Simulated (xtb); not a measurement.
acetone (C₃H₆O), SMILES CC(=O)C. All values are semi-empirical tight-binding results from xtb (GFN2-xTB unless named), good for trends rather than for accurate numbers. The structure is a stationary point at GFN2-xTB.

Optimised geometry:

Bonded distances (Å): C1–C2 1.509, C1–H5 1.088, C1–H6 1.088, C1–H7 1.087, C2–C3 1.509, C2–O4 1.204, C3–H8 1.087, C3–H9 1.088, C3–H10 1.088. Angles (°): C2–C1–H5 109.8, C2–C1–H6 109.8, C2–C1–H7 110.2, H5–C1–H6 108.0, H5–C1–H7 109.5, H6–C1–H7 109.4, C1–C2–C3 114.4, C1–C2–O4 122.8, C3–C2–O4 122.8, C2–C3–H8 110.2, C2–C3–H9 109.8, C2–C3–H10 109.8, H8–C3–H9 109.5, H8–C3–H10 109.4, H9–C3–H10 108.0.
Charge 0, spin multiplicity 1.

The geometry has at least one imaginary mode, so it is a saddle point at that level.

| Quantity | Result |
|---|---|
| point group as xtb finds it | C2v |
| orbital gap | 4.10 eV |
| dipole moment | 3.42 D |
| static polarisability (D4 model) | 41.4 bohr³ |
| solvation energy, GFN2-xTB/ALPB(water) | -3.4 kcal/mol |
| solvation energy, GFN2-xTB/ALPB(acetone) | -5.7 kcal/mol |

Problem. Give the IR lines (harmonic; lines under 4 % of the strongest left out, lines within 3 cm⁻¹ merged). (The exact figures need the calculation; the answer reports its results.)

Solution. ν (cm⁻¹): 520 (w), 1061 (w), 1199 (s), 1366 (w), 1375 (w), 1459 (w), 1469 (w), 1784 (vs), 3032 (w), 3039 (w), 3060 (w) (against the strongest line: vs over 80 %, s over 45 %, m over 15 %, w over 4 %, vw less). 1 imaginary mode(s) remain.

Problem. Give the atomic charges and the Wiberg bond orders between heavy atoms. (An estimate is asked for; the answer gives what the named calculation found.)

Solution. charges (e) C1 -0.14, C2 0.25, C3 -0.14, O4 -0.35, H5 0.06, H6 0.06, H7 0.07, H8 0.07, H9 0.06, H10 0.06. Bond orders C1–C2 1.00, C2–C3 1.00, C2–O4 1.87.
